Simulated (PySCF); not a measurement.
# One shape, several levels: SiF2 (SMILES F[Si]F)

Wanted: a comparison of 4 runs (r2SCAN/STO-3G, wB97X-V/STO-3G, CCSDTQ/STO-3G, NEVPT2(2,2)/STO-3G) of SiF2. 

The results are computed with PySCF 2.14.0.

2 further runs of the same task are left out: 2 set aside as unsound or not needed.

## (1) The system as given

SiF2: 3 atoms, total charge 0, spin state singlet. SMILES: `F[Si]F`. One bond was lengthened or shortened from a relaxed shape.

Bond lengths: Si1–F2 1.617 Å, Si1–F3 1.939 Å. Angles: F2–Si1–F3 92.6°.

## (2) A single-point energy at r2SCAN/STO-3G (run 1)

Contents of job.py:

```python
from pyscf import gto, dft

system = gto.M(
    atom='''
Si     0.239068    -0.014219    -0.966595
F      1.400778    -0.023879     0.158775
F     -1.170150     0.025020     0.364240
''',
    basis='sto-3g',
    max_memory=1860,
    charge=0,
    verbose=4,
)

mf = dft.RKS(system, xc='r2scan')
mf.grids.level = 5
mf.conv_tol = 1e-10
mf.kernel()
if not mf.converged:
    mf = mf.newton().run(mf.mo_coeff, mf.mo_occ)

etot = mf.e_tot
print(f'total energy: {etot:.8f} hartree')
```

Launch:

```
$ OMP_NUM_THREADS=1 python job.py
```

Output:

```text
PySCF version 2.14.0

[... 76 lines left out ...]
converged SCF energy = -482.830045904217
total energy: -482.83004590 hartree
```

Wall time 3 s (1 thread of Arm Neoverse V2, shared host); peak memory 0.2 GiB.

## (3) The energy at wB97X-V/STO-3G (run 2)

Contents of run.py:

```python
from pyscf import gto, dft

mol = gto.M(
    atom=[
    ('Si', (0.239068, -0.014219, -0.966595)),
    ('F', (1.400778, -0.023879, 0.158775)),
    ('F', (-1.170150, 0.025020, 0.364240)),
],
    verbose=3,
    charge=0,
    max_memory=1860,
    basis='sto-3g',
)

myscf = dft.RKS(mol, xc='wb97x-v')
myscf.conv_tol = 1e-10
myscf.grids.level = 5
myscf.nlcgrids.level = 1
myscf.kernel()
if not myscf.converged:
    myscf = myscf.newton().run(myscf.mo_coeff, myscf.mo_occ)

e_tot = myscf.e_tot
print('Final energy', e_tot)
```

Launch:

```
$ OMP_NUM_THREADS=1 python run.py
```

Output:

```text
converged SCF energy = -482.79264736296
Final energy -482.79264736295954
```

It took 11 s on 1 thread of Arm Neoverse V2, shared host; peak memory 0.19 GiB.

Run 3 isn't shown in full; the table further down has it.

## (4) The energy at NEVPT2(2,2)/STO-3G (run 4)

Contents of job.py:

```python
import numpy
from pyscf import gto, scf, mp, mcscf, mrpt

molecule = gto.Mole()
molecule.atom = '''
Si       0.239068      -0.014219      -0.966595
F        1.400778      -0.023879       0.158775
F       -1.170150       0.025020       0.364240
'''
molecule.max_memory = 1860
molecule.basis = 'sto-3g'
molecule.spin = 0
molecule.verbose = 3
molecule.build()

hf = molecule.RHF()
hf.conv_tol = 1e-10
hf.kernel()
if not hf.converged:
    hf = hf.newton().run(hf.mo_coeff, hf.mo_occ)

pt = mp.MP2(scf.addons.convert_to_uhf(hf)).run()
noons, natorbs = mcscf.addons.make_natural_orbitals(pt)
print('natural occupations', numpy.round(noons[:40], 4))
cas = mcscf.CASSCF(hf, 2, 2)
cas.fix_spin_(ss=0.0)
cas.natorb = True
cas.kernel(natorbs)
e_pt2 = mrpt.NEVPT(cas).kernel()
etot = cas.e_tot + e_pt2
print('Final energy', etot)
```

Launch:

```
$ OMP_NUM_THREADS=1 python job.py
```

Output:

```text
converged SCF energy = -481.63271938112
E(UMP2) = -481.713962823159  E_corr = -0.0812434420396159
E(SCS-UMP2) = -481.71747377754  E_corr = -0.0847543964202355
natural occupations [2.     2.     2.     2.     1.9999 1.9998 1.9998 1.9997 1.9994 1.9979
 1.9955 1.9913 1.989  1.986  1.9776 1.9618 0.0457 0.0318 0.0249]
CASSCF energy = -481.667788332064
CASCI E = -481.667788332064  E(CI) = -1.27923734420938  S^2 = 0.0000000
Sr    (-1)',   E = 0.00000000000002
Si    (+1)',   E = -0.00000000000842
Sijrs (0)  ,   E = -0.03559345032954
Sijr  (+1) ,   E = -0.00764935130186
Srsi  (-1) ,   E = -0.00027714499491
Srs   (-2) ,   E = -0.00003029050995
Sij   (+2) ,   E = -0.00163069960628
Sir   (0)' ,   E = -0.00700298465731
Nevpt2 Energy = -0.052183921408254
Final energy -481.71997225347224
```

Run time: 0.66 s. Hardware: 1 thread of Arm Neoverse V2, shared host; peak memory 0.12 GiB.

## (5) The series

| run | level | nlc grid | integration grid | energy (Eh) | dipole moment (D) of the reference | HOMO energy (eV) | LUMO energy (eV) | wall time |
| --- | --- | --- | --- | --- | --- | --- | --- | --- |
| 1 | r2SCAN/STO-3G | – | 5 | -482.830046 | 1.18 | -1.91 | 1.43 | 3 s |
| 2 | wB97X-V/STO-3G | 1 | 5 | -482.792647 | 1.36 | -5.63 | 4.60 | 11 s |
| 3 | CCSDTQ/STO-3G | – | – | -481.742417 | 2.10 | -6.93 | 5.83 | 10 s |
| 4 | NEVPT2(2,2)/STO-3G | – | – | -481.719972 | 2.10 | -6.93 | 5.83 | 0.66 s |

## (6) Results

| quantity | value |
| --- | --- |
| run 4: total energy | -481.71997 Eh |
| run 4: dipole moment (Hartree–Fock density) | 2.10 D |
| run 4: HOMO energy (Hartree–Fock orbitals) | -6.93 eV |
| run 4: LUMO energy (Hartree–Fock orbitals) | 5.83 eV |
| run 4: HOMO–LUMO gap (Hartree–Fock orbitals) | 12.76 eV |

In words: Totals of different functionals can't be ranked against each other. In runs 1, 2, 3, 4 the basis is minimal, so the values are rough. All runs together took 24 s, the longest 11 s.
